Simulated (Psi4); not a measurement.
Level of theory: SAPT0/jun-cc-pVDZ, frozen core (Psi4).

Psi4 input:

```
molecule {
0 1
C 0.00000030 0.00000060 0.00000037
H -0.37006585 -0.13052211 1.01599776
H 0.24494859 1.04829179 -0.16529423
H -0.76716229 -0.30963906 -0.70839432
H 0.89227925 -0.60813122 -0.14230958
--
0 1
Br 5.22407611 -3.21797773 -0.05680645
Br 3.22693759 -2.04642696 -0.09688933
units angstrom
symmetry c1
no_reorient
no_com
}
set basis jun-cc-pvdz
set scf_type df
set freeze_core true
energy('sapt0')
```

Part of the output:

```
    SAPT Results
  --------------------------------------------------------------------------------------------------------
    Electrostatics                 -0.13868406 [mEh]      -0.08702556 [kcal/mol]      -0.36411496 [kJ/mol]
      Elst10,r                     -0.13868406 [mEh]      -0.08702556 [kcal/mol]      -0.36411496 [kJ/mol]

    Exchange                        2.82739316 [mEh]       1.77421599 [kcal/mol]       7.42331972 [kJ/mol]
      Exch10                        2.82739316 [mEh]       1.77421599 [kcal/mol]       7.42331972 [kJ/mol]
      Exch10(S^2)                   2.81912454 [mEh]       1.76902736 [kcal/mol]       7.40161047 [kJ/mol]

    Induction                      -0.81333572 [mEh]      -0.51037587 [kcal/mol]      -2.13541263 [kJ/mol]
      Ind20,r                      -2.25936422 [mEh]      -1.41777245 [kcal/mol]      -5.93195994 [kJ/mol]
      Exch-Ind20,r                  1.89462076 [mEh]       1.18889248 [kcal/mol]       4.97432613 [kJ/mol]
      delta HF,r (2)               -0.44859226 [mEh]      -0.28149590 [kcal/mol]      -1.17777883 [kJ/mol]

    Dispersion                     -1.69359015 [mEh]      -1.06274386 [kcal/mol]      -4.44652031 [kJ/mol]
      Disp20                       -1.83538560 [mEh]      -1.15172185 [kcal/mol]      -4.81880424 [kJ/mol]
      Exch-Disp20                   0.14179546 [mEh]       0.08897799 [kcal/mol]       0.37228393 [kJ/mol]
      Disp20 (SS)                  -0.91769280 [mEh]      -0.57586093 [kcal/mol]      -2.40940212 [kJ/mol]
      Disp20 (OS)                  -0.91769280 [mEh]      -0.57586093 [kcal/mol]      -2.40940212 [kJ/mol]
      Exch-Disp20 (SS)              0.05718063 [mEh]       0.03588138 [kcal/mol]       0.15012771 [kJ/mol]
      Exch-Disp20 (OS)              0.08461483 [mEh]       0.05309661 [kcal/mol]       0.22215621 [kJ/mol]

  Total HF                          1.87537338 [mEh]       1.17681456 [kcal/mol]       4.92379212 [kJ/mol]
  Total SAPT0                       0.18178323 [mEh]       0.11407070 [kcal/mol]       0.47727181 [kJ/mol]
```
